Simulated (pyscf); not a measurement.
# Routes from H₂N–GaH₂ + ammonia (NH₃)

Candidate steps break at most two bonds and form at most two. Each was searched with GFN2-xTB (tblite) first. Optimised with ωB97X-D3(BJ)/def2-SVP in PySCF. MP2 and CC: frozen core, UHF for open shells. ΔMP2 is the change of the MP2 total energy from the triple- to the quadruple-zeta basis. Energies: CCSD(T)/def2-TZVPP + ΔMP2(QZVPP), kcal/mol, from the separated reactants, singlet surface.

```tsv
products	type	ΔE‡	ΔE	ΔG‡ 298 K	ΔG‡ 900 K	ν‡ (cm⁻¹)
NH₃ + H₂N–GaH₂	four-centre exchange	-2.5	0.0	–	–	1360i
H₂N–NH₂ + GaH₃	four-centre exchange	116.2	+58.1	123.7	143.4	1394i
```

A dash marks a saddle under its separated products, whose escape then sets the rate. Row 1: On the reactant side the descent ends in an adduct with a Ga–N contact, 19.6 kcal/mol under the separated species and 15.0 kcal/mol under the saddle at ωB97X-D3(BJ)/def2-TZVP. On the product side the descent ends in an adduct with a Ga–N contact, 19.6 kcal/mol under the separated species and 15.0 kcal/mol under the saddle at ωB97X-D3(BJ)/def2-TZVP. Row 2: On the reactant side the descent ends in an adduct with a Ga–N contact (not fully relaxed), 19.7 kcal/mol under the separated species and 140.9 kcal/mol under the saddle at ωB97X-D3(BJ)/def2-TZVP. On the product side the descent ends in an adduct with a Ga–N contact, 26.6 kcal/mol under the separated species and 93.8 kcal/mol under the saddle at ωB97X-D3(BJ)/def2-TZVP. 

Plain bond fissions and candidates not yet searched are not listed, and one of them may be faster. Each barrier is that of the saddle found; lower ones may exist. One closed-shell reference is unstable to symmetry breaking; treat the single-reference values with care. The CCSD(T) − MP2 part came from the unnamed code, without density fitting, on the same reference. The largest closed-shell T1 diagnostic is 0.032, which may signal static correlation. The frozen core leaves the outer d or s,p core shells of the metals and heavy elements correlated in the MP2 and CC values, and def2-TZVPP describes them poorly, which can shift differences by a few kcal/mol. Elements up to Kr have no core potential and no relativistic terms here.
